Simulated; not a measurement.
`[SiH2]C[SiH3]` radical. The species carries charge 0 and has multiplicity 2.

```xyz
10

Si   -0.3658    1.0911    1.3366
C     0.2028   -0.4719    0.4709
Si   -0.1700   -0.5002   -1.3650
H     0.3375    2.2893    0.7998
H    -0.1872    1.0190    2.8146
H     1.2843   -0.5830    0.6167
H    -0.2777   -1.3344    0.9435
H     0.4240    0.6925   -2.0260
H    -1.6398   -0.4811   -1.5881
H     0.3918   -1.7213   -2.0030
```

What are the harmonic wavenumbers in cm⁻¹ at PBE0-D4/def2-TZVP (finite differences of forces, unscaled)? (An estimate is asked.)

The calculation gave: 79, 134, 162, 462, 556, 566, 585, 760, 769, 804, 914, 942, 946, 951, 1003, 1058, 1381, 2187, 2213, 2218, 2224, 2227, 3042, 3106.

Is this a minimum?

Yes, all 24 modes are real.

Give the ideal-gas thermochemistry at 298.15 K and 1 bar (rigid rotor, harmonic oscillator; point group C1, symmetry number 1).

Zero-point energy 175.2 kJ/mol; H(298) − E = 194.0 kJ/mol; entropy 327.5 J/(mol·K), of which translation 162.7, rotation 104.8, vibration 54.2, electronic 5.8; G(298) − E = 96.3 kJ/mol. Modes under 100 cm⁻¹ are hindered rotations or soft bends, so the harmonic entropy is rough.

Wall times of runs on this molecule (10 atoms): PBE0-D4/def2-TZVP relaxation, 11 s; PBE0-D4/def2-TZVP vibrational analysis, 52 s. They ran on 4 threads of Intel Xeon Platinum 8581C. The hosts were shared, and the program was a development build.
